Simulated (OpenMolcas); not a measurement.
**singlet OH+, step by step**

Wanted: a single-point energy (UHF/6-31G), then a single-point energy (CASSCF(2,2)/6-31G), then a single-point energy (CASPT2(2,2)/6-31G), then a single-point energy (SC-NEVPT2(2,2)/6-31G), then a single-point energy (MRCI(2,2)/6-31G) of singlet OH+. 

The results are computed with OpenMolcas 26.06.

### 1 The system as given

OH+: 2 atoms, total charge +1, spin state singlet. SMILES of the parent species: `[OH]`. The shape is that of a PBE0-D4/def2-TZVP optimisation. That shape belongs to the parent species and isn't relaxed for this state.

Bond lengths: O1–H2 0.973 Å.

### 2 The energy at UHF/6-31G (run 1)

Contents of coord.xyz:

```xyz
2

O      0.415880    -0.133150     0.214550
H     -0.415880     0.133150    -0.214550
```

Contents of step1.inp:

```
>>> EXPORT MOLCAS_PRINT=2

&GATEWAY
  BasLib
  $CurrDir
  Coord
  coord.xyz
  Basis
  6-31G
  Group
  NoSym

&SEWARD

&SCF
  UHF
  Charge
  1
  Scramble
  0.25
  PrOrbitals
  1 1
```

The basis set 6-31G is read from a file made from the Basis Set Exchange's data (not shown).

Launch:

```console
$ export MOLCAS_MEM=1860
$ pymolcas step1.inp > step1.log
```

The log of the run, shortened:

```text
--- Start Module: gateway ---
[...]
--- Stop Module: gateway /rc=_RC_ALL_IS_WELL_ ---
--- Start Module: seward ---
[...]
      Basis functions           11
--- Stop Module: seward /rc=_RC_ALL_IS_WELL_ ---
--- Start Module: scf ---
[...]
       Convergence after  16 Iterations
[...]
::    Total SCF energy                                -74.8976749848
[...]
      Total spin, S                                     0.6180339887
[...]
      Total electronic charge=    8.000000
      Total            charge=    1.000000
[...]
      Dipole Moment (debye):
      Origin of the operator (angstrom)=    0.3666   -0.1174    0.1891
                   X= -2.2104E+00               Y=  7.0769E-01               Z= -1.1403E+00           Total=  2.5859E+00
      Center of Charge (angstrom)
[...]
--- Stop Module: scf /rc=_RC_ALL_IS_WELL_ ---
[...]
```

Wall time 1.9 s (1 thread of Arm Neoverse V1, shared host); peak memory 0.37 GiB.

### 3 A single-point energy at CASSCF(2,2)/6-31G (run 2)

coord.xyz is that of step 2.

Contents of step2.input:

```
* HO CASSCF
>>> EXPORT MOLCAS_PRINT=2

&GATEWAY
  BasLib=$CurrDir
  Coord=coord.xyz
  Basis=6-31G
  Group=NoSym

&SEWARD

&RASSCF
  FileOrb=$CurrDir/step1.UnaOrb
  Spin=1
  Nactel=2 0 0
  Inactive=3
  Ras2=2
  OrbListing=Nothing
  OrbAppear=Compact
```

The basis set 6-31G is read from a file made from the Basis Set Exchange's data (not shown).

Launch:

```console
$ export MOLCAS_MEM=1860
$ pymolcas step2.input > step2.log
```

The log of the run, shortened:

```text
--- Start Module: gateway ---
[...]
--- Stop Module: gateway /rc=_RC_ALL_IS_WELL_ ---
--- Start Module: seward ---
[...]
      Basis functions           11
--- Stop Module: seward /rc=_RC_ALL_IS_WELL_ ---
--- Start Module: rasscf ---
[...]
      Number of active orbitals                  2
[...]
      Spin quantum number                      0.0
[...]
      Active orbitals                            2
[...]
      Number of CSFs                             3
[...]
      Number of root(s) required                 1
[...]
      Convergence after  7 iterations
[...]
      printout of CI-coefficients larger than  0.05 for root  1
      energy=     -74.853993
      conf/sym  11     Coeff  Weight
             2  ud   1.00000 1.00000
      Natural orbitals and occupation numbers for root  1
      sym 1:   1.000000   1.000000
      ************************************************************************************************************************
      *                                                    Final results                                                     *
[...]
::    RASSCF root number  1 Total energy:    -74.85399277
[...]
      Total electronic charge=    8.000000
      Total            charge=    1.000000
[...]
      Dipole Moment (debye):
      Origin of the operator (angstrom)=    0.3666   -0.1174    0.1891
                   X= -2.2218E+00               Y=  7.1134E-01               Z= -1.1462E+00           Total=  2.5993E+00
      Center of Charge (angstrom)
[...]
--- Stop Module: rasscf /rc=_RC_ALL_IS_WELL_ ---
[...]
```

Wall time 1.6 s (1 thread of Arm Neoverse V1, shared host); peak memory 0.37 GiB.

### 4 A single-point energy at CASPT2(2,2)/6-31G (run 3)

coord.xyz is that of step 3.

Contents of step3.inp:

```
&gateway
baslib=$CurrDir
coord=coord.xyz
basis=6-31G
group=NoSym
&seward
&rasscf
fileorb=$CurrDir/step2.RasOrb
spin=1
nactel=2 0 0
inactive=3
ras2=2
orblisting=Nothing
orbappear=Compact
&caspt2
imaginary=0.1
frozen=1
```

The basis set 6-31G is read from a file made from the Basis Set Exchange's data (not shown).

Launch:

```console
$ export MOLCAS_MEM=1860
$ pymolcas step3.inp > step3.log
```

The log of the run, shortened:

```text
--- Start Module: gateway ---
[...]
--- Stop Module: gateway /rc=_RC_ALL_IS_WELL_ ---
[...]
      Basis functions           11
[...]
--- Start Module: rasscf ---
[...]
      Number of active orbitals                  2
[...]
      Spin quantum number                      0.0
[...]
      Active orbitals                            2
[...]
      Number of CSFs                             3
[...]
      Number of root(s) required                 1
[...]
      Convergence after  4 iterations
[...]
      printout of CI-coefficients larger than  0.05 for root  1
      energy=     -74.853993
      conf/sym  11     Coeff  Weight
             2  ud   1.00000 1.00000
      Natural orbitals and occupation numbers for root  1
      sym 1:   1.000000   1.000000
      ************************************************************************************************************************
      *                                                    Final results                                                     *
[...]
::    RASSCF root number  1 Total energy:    -74.85399277
[...]
      Total electronic charge=    8.000000
      Total            charge=    1.000000
[...]
      Dipole Moment (debye):
      Origin of the operator (angstrom)=    0.3666   -0.1174    0.1891
                   X= -2.2218E+00               Y=  7.1134E-01               Z= -1.1462E+00           Total=  2.5993E+00
      Center of Charge (angstrom)
[...]
--- Stop Module: rasscf /rc=_RC_ALL_IS_WELL_ ---
--- Start Module: caspt2 ---
[...]
 ###    WARNING: User changed nr of frozen orbitals.                         ###
 ###############################################################################
[...]
      E2 (Variational):          -0.0581428054
      Total energy:             -74.9121355733
[...]
      Reference weight:           0.98376
[...]
::    CASPT2 Root  1     Total energy:    -74.91213557
[...]
--- Stop Module: caspt2 /rc=_RC_ALL_IS_WELL_ ---
[...]
```

It took 1.6 s on 1 thread of Arm Neoverse V1, shared host; peak memory 0.37 GiB.

### 5 A single-point energy at SC-NEVPT2(2,2)/6-31G (run 4)

coord.xyz is that of step 4.

Contents of step4.input:

```
&GATEWAY
  BASLIB=$CurrDir
  COORD=coord.xyz
  BASIS=6-31G
  GROUP=NoSym

&SEWARD

&RASSCF
  FILEORB=$CurrDir/step2.RasOrb
  SPIN=1
  NACTEL=2 0 0
  INACTIVE=3
  RAS2=2
  ORBLISTING=Nothing
  ORBAPPEAR=Compact

&CASPT2
  SC-NEVPT2
  FROZEN=1
```

The basis set 6-31G is read from a file made from the Basis Set Exchange's data (not shown).

Launch:

```console
$ export MOLCAS_MEM=1860
$ pymolcas step4.input > step4.log
```

The log of the run, shortened:

```text
--- Start Module: gateway ---
[...]
--- Stop Module: gateway /rc=_RC_ALL_IS_WELL_ ---
[...]
      Basis functions           11
[...]
--- Start Module: rasscf ---
[...]
      Number of active orbitals                  2
[...]
      Spin quantum number                      0.0
[...]
      Active orbitals                            2
[...]
      Number of CSFs                             3
[...]
      Number of root(s) required                 1
[...]
      Convergence after  4 iterations
[...]
      printout of CI-coefficients larger than  0.05 for root  1
      energy=     -74.853993
      conf/sym  11     Coeff  Weight
             2  ud   1.00000 1.00000
      Natural orbitals and occupation numbers for root  1
      sym 1:   1.000000   1.000000
      ************************************************************************************************************************
      *                                                    Final results                                                     *
[...]
::    RASSCF root number  1 Total energy:    -74.85399277
[...]
      Total electronic charge=    8.000000
      Total            charge=    1.000000
[...]
      Dipole Moment (debye):
      Origin of the operator (angstrom)=    0.3666   -0.1174    0.1891
                   X= -2.2218E+00               Y=  7.1134E-01               Z= -1.1462E+00           Total=  2.5993E+00
      Center of Charge (angstrom)
[...]
--- Stop Module: rasscf /rc=_RC_ALL_IS_WELL_ ---
--- Start Module: caspt2 ---
[...]
 ###    WARNING: User changed nr of frozen orbitals.                         ###
 ###############################################################################
[...]
      E2 (Variational):          -0.0547158834
[...]
      E2 (Variational):          -0.0547158834
      Total energy:             -74.9087086514
[...]
      Reference weight:           0.98565
[...]
::    SC-NEVPT2 Root  1     Total energy:    -74.90870865
[...]
--- Stop Module: caspt2 /rc=_RC_ALL_IS_WELL_ ---
[...]
```

Run time: 1.6 s. Hardware: 1 thread of Arm Neoverse V1, shared host; peak memory 0.37 GiB.

### 6 A single-point energy at MRCI(2,2)/6-31G (run 5)

coord.xyz is that of step 5.

Contents of step5.inp:

```
* HO MRCI

&GATEWAY
  BasLib=$CurrDir
  Coord=coord.xyz
  Basis=6-31G
  Group=NoSym

&SEWARD

&RASSCF
  FileOrb=$CurrDir/step2.RasOrb
  Spin=1
  Nactel=2 0 0
  Inactive=3
  Ras2=2
  OrbListing=Nothing
  OrbAppear=Compact

&MOTRA
  LumOrb
  Frozen=1

&GUGA
  Electrons=6
  Spin=1
  Inactive=2
  Active=2
  CIAll=1

&MRCI
  SDCI
```

The basis set 6-31G is read from a file made from the Basis Set Exchange's data (not shown).

Launch:

```console
$ export MOLCAS_MEM=1860
$ pymolcas step5.inp > step5.log
```

The log of the run, shortened:

```text
--- Start Module: gateway ---
[...]
--- Stop Module: gateway /rc=_RC_ALL_IS_WELL_ ---
[...]
      Basis functions           11
[...]
      Number of active orbitals                  2
[...]
      Spin quantum number                      0.0
[...]
      Active orbitals                            2
[...]
      Number of CSFs                             3
[...]
      Number of root(s) required                 1
[...]
      Convergence after  4 iterations
[...]
      printout of CI-coefficients larger than  0.05 for root  1
      energy=     -74.853993
      conf/sym  11     Coeff  Weight
             2  ud   1.00000 1.00000
      Natural orbitals and occupation numbers for root  1
      sym 1:   1.000000   1.000000
      ************************************************************************************************************************
      *                                                    Final results                                                     *
[...]
::    RASSCF root number  1 Total energy:    -74.85399277
[...]
      Dipole Moment (debye):
      Origin of the operator (angstrom)=    0.3666   -0.1174    0.1891
                   X= -2.2218E+00               Y=  7.1134E-01               Z= -1.1462E+00           Total=  2.5993E+00
      Center of Charge (angstrom)
[...]
      *** WARNING: Default frozen orbitals is overwritten by user input.
      *** Default values:   1
[...]
--- Start Module: guga ---
[...]
--- Stop Module: guga /rc=_RC_ALL_IS_WELL_ ---
--- Start Module: mrci ---
[...]
       (But an ACPF correction will be computed)
       USE THE DEFAULT ACPF G-VALUE GFAC=  0.33333333333333331
[...]
                      CI ENERGY:   -74.91806892
[...]
                ACPF CORRECTION:    -0.00089645
[...]
      Total electronic charge=    8.000000
      Total            charge=    1.000000
[...]
     ACPF CORRECTION:     -0.00089645
[...]
  CI State   1     Total energy:    -74.91806892     QDav:     -0.00135415     QACPF:     -0.00089645
[...]
--- Stop Module: mrci /rc=_RC_ALL_IS_WELL_ ---
[...]
```

Run time: 1.8 s. Hardware: 1 thread of Arm Neoverse V1, shared host; peak memory 0.37 GiB.

### 7 What came out

| quantity | value |
| --- | --- |
| run 1, UHF/6-31G: total energy | -74.89767 Eh |
| run 1, UHF/6-31G: HOMO energy | -31.97 eV |
| run 1, UHF/6-31G: LUMO energy | -10.60 eV |
| run 1, UHF/6-31G: HOMO–LUMO gap | 21.37 eV |
| run 1, UHF/6-31G: ⟨S²⟩ | 1.000 |
| run 2, CASSCF(2,2)/6-31G: total energy | -74.85399 Eh |
| run 3, CASPT2(2,2)/6-31G: total energy | -74.91214 Eh |
| run 4, SC-NEVPT2(2,2)/6-31G: total energy | -74.90871 Eh |
| run 5, MRCI(2,2)/6-31G: total energy | -74.91807 Eh |

What this shows: ⟨S²⟩ (run 1, UHF/6-31G) is 1.00 where a pure singlet has 0.00: the reference is spin-contaminated.
